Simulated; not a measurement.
Input (CAM-B3LYP/def2-TZVPD):

Input:
```yaml
crystal:
  periodic: [false, false, false]
  atoms:
    - {symbol: C, position_ang: [-0.54485347, -0.18957903, -0.22701755]}
    - {symbol: S, position_ang: [-0.40849046, -0.11078193, 1.39034889]}
    - {symbol: S, position_ang: [0.61281051, 0.18187407, -1.30521731]}
basis:
  gaussian:
    orbitals: def2-TZVPD
hamiltonian:
  xc: {name: CAM-B3LYP}
magnetization: {spin_polarized: true, initial_magnetization: 2}
output: {forces: true}
```

End of the output:

```
integrals: 0.06 GiB planned
766 factors; their error is unknown
integrals: 0.09 GiB planned
206 factors; integrals over basis functions are off by at most 5.9e-5 eV
mean field: 0.68 GiB planned
mean field evaluation 1: about -22704.6155 eV, gradient 1.6e1 eV
mean field evaluation 2: about -22703.7339 eV, gradient 2.1e1 eV
mean field evaluation 4: about -22705.9189 eV, gradient 6.6e-1 eV
mean field evaluation 8: about -22705.9677 eV, gradient 8.8e-2 eV
mean field evaluation 16: about -22705.9678 eV, gradient 1.3e-4 eV
mean field -22705.96782069 eV, -834.4289267528 hartree, gradient 3.4e-5 eV, S^2 2.010712; 1 other end points of the search recorded, 0 dependent functions left out
the calculation of the forces begins
reference -22705.96793792 eV, -834.4289310608 hartree; 20, 18 occupied and 109, 111 virtual orbitals, 766 factors
Total energy: -22705.96793792 eV, -834.4289310608 hartree
Atom 0 at    -0.544853    -0.189579    -0.227018 Å, force     0.315088     0.109633     0.131284 eV/Å
Atom 1 at    -0.408490    -0.110782     1.390349 Å, force    -0.005103    -0.011134    -0.467988 eV/Å
Atom 2 at     0.612811     0.181874    -1.305217 Å, force    -0.309986    -0.098499     0.336704 eV/Å
Dipole moment:     0.093096     0.032392     0.038789 e Å
```

This is an excited triplet: at this geometry the singlet lies 1.06 eV lower at RI-MP2/CBS(aug-cc-pV(T+d)Z,aug-cc-pV(Q+d)Z)+[CCSD(T)-MP2]/aug-cc-pV(T+d)Z.
